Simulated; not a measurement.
A made-up structure of C$_{3}$H$_{3}$O (charge -1), singlet:

C1  (0.685, -0.448, -0.404)
C2  (0.331, -1.290, 0.584)
O3  (-0.006, -2.057, 1.499)
C4  (-0.099, 0.717, -0.414)
H5  (0.252, 1.346, -1.240)
H6  (-0.003, 1.261, 0.535)
H7  (-1.160, 0.472, -0.559)
(Å)

It is relaxed with PBE-D4/def2-SVPD and then PBE0-D4/def2-TZVPD. Atoms count as bonded within 1.22 times the sum of their covalent radii (H–H: 0.88 Å). The end point is not checked to be a true minimum.

Does its bonding change? (A judgement: the text doesn't fix the answer.)

Computed: No: no bond forms or breaks.

Where it ends: The first stage lowers the energy by 0.83 eV in 10 steps. It ends as C₃H₃O ([CH3][C][C][O]), total charge -1:
C1  (0.284, -0.473, 0.043)
C2  (0.317, -1.494, 0.747)
O3  (0.419, -2.533, 1.391)
C4  (-0.157, 0.831, -0.436)
H5  (0.418, 1.192, -1.305)
H6  (-0.068, 1.631, 0.322)
H7  (-1.213, 0.846, -0.760)
(Å)

Labels in which every atom is bracketed show which atoms are joined, not bond orders.

For scale, one of the runs: PBE0-D4/def2-TZVPD relaxation, 178 basis functions, launched by `dft run in.yaml --threads 2 --pin off --events-out ev --progress --plain --max-ram 4352MiB`. The run took about 34 s on 2 CPU threads of an Arm Neoverse V1 (shared host).
